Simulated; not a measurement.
# CsCl-type TlBr

These are PBE (PAW) values and carry that method's errors.

Numerical settings: plane-wave cutoff 500 eV, 8×6×1 k mesh (along the axes of the cell as run), gaussian smearing 0.02 eV, scalar-relativistic PAW data made under PBE.

Cell: relaxed at this level.

| Quantity | Result |
|---|---|
| surface energy of the (110) face | 0.10 J/m² |
| ionisation potential of the slab | 5.66 eV |

The slab of 12 atoms is relaxed and unreconstructed.

Spin–orbit coupling is not included; it can shift volumes and moduli of such heavy elements.

Computed values are for the static lattice.

The program is a first-principles code.
